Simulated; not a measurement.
Harmonic frequencies (cm⁻¹) at PBE0-D4/def2-TZVP from the program: 117, 235, 271, 340, 432, 593, 687, 825, 939, 965, 1018, 1029, 1075, 1132, 1185, 1312, 1348, 1371, 1398, 1441, 1476, 1488, 1731, 3023, 3059, 3140, 3148, 3160, 3173, 3259.

Each molecule was computed in one conformer, which needn't be the lowest.

**Question.** Which molecule is it?
A. `C=CC(C)F`
B. `CC1(F)CC1`
C. `FCC1CC1`
D. `C=C(C)CF`

**Answer.** A.

Wall-clock times of runs on species here: PBE0-D4/def2-TZVP vibrational analysis (4 runs), 63 s to 2.2 min each. They ran on 4 threads of AMD EPYC 9R45 or Intel Xeon Platinum 8375C (where recorded). Some shared hosts; development build.
